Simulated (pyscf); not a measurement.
This saddle point was located with ωB97X-D3(BJ)/def2-SVP in PySCF.

```xyz
13

O     -1.0782     0.1790     1.3552
Ga    -1.2818    -0.0025    -0.5353
O     -0.5663    -1.4698    -1.2522
O     -2.7766     0.7009    -1.2025
H     -0.7555     0.0766     2.5090
H     -1.1631    -1.9478    -1.8372
H     -3.2159     1.3293    -0.6202
O      0.2562     1.2253    -0.3352
Si     0.4115     1.0310     1.4914
H      1.0337     1.1300    -0.8972
H      0.0406     0.4480     3.1303
H      1.7231     0.3405     1.4998
H      0.4085     2.4541     1.8938
```
Charge 0, spin multiplicity 1.

Surface: singlet, charge 0. Lowest wavenumbers (cm⁻¹): 1557i, 80, 109, 168, 174.

Which two sides does it connect, and which bonds change?

`[OH][SiH3]` + `[OH][Ga]([OH])[OH]` <-> `[OH][SiH2][O][Ga]([OH])[OH]` + `[H][H]`, a multi-bond step read from left to right: H–O, Ga–O, H–Si broken and Ga–O, H–H, O–Si formed. At ωB97M-D3(BJ)/def2-TZVP it lies +39.9 kJ/mol from the left side and +145.6 kJ/mol from the right (each side as separated species at their lowest minima found). On the reactant side the descent ends in an adduct with a Ga–O, O–Si contact, 82.3 kJ/mol under the separated species and 108.5 kJ/mol under the saddle at ωB97X-D3(BJ)/def2-TZVP. On the product side the descent ends in an adduct with a Ga–O, Ga–Si contact, 10.8 kJ/mol under the separated species and 158.6 kJ/mol under the saddle at ωB97X-D3(BJ)/def2-TZVP. What is counted as formed (Ga–O, O–Si) is already present as a longer contact in the reactant adduct; forming that adduct is a step of its own. What is counted as broken (Ga–O) persists as a longer contact inside the gallium product itself, and is still there once H₂ has left. At the saddle there is also a short H–Si contact that neither side keeps. At ωB97X-D3(BJ)/def2-TZVP the barrier from the zero used here is 26.3 kJ/mol. HO–SiH₂–O–Ga(OH)–OH is closed into a four-membered ring by a dative Ga–O contact; the short Ga–Si distance runs across that ring and is no bond. One saddle was located; it need not be the lowest between these sides. Elements up to Kr have no core potential and no relativistic terms here.
